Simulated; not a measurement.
Rock-salt CaTe was calculated with LC-ωPBE (plane waves, PAW).

Numerical settings: plane-wave cutoff 460 eV, 8×8×8 k mesh, Fermi–Dirac smearing 0.01 eV, scalar-relativistic PAW data made under PBE.

Properties against volume:

| V (Å³/atom) | P (GPa) | direct gap at Γ (eV) | smallest gap on the k mesh (eV) |
|---|---|---|---|
| 30.484 | 2.37 | 8.670 | 6.412 |
| 31.298 | 1.07 | 8.600 | 6.513 |
| 32.088 | -0.03 | 8.443 | 6.603 |
| 32.890 | -1.02 | 8.291 | 6.686 |
| 33.692 | -1.89 | 8.147 | 6.761 |

The fundamental gap (6.60 eV at the equilibrium volume, on the SCF mesh) lies elsewhere than Γ–Γ.

Spin–orbit coupling is not included; with these elements it can move the gap by several tenths of an eV or more.

The program is a quantum-chemistry and plane-wave code.
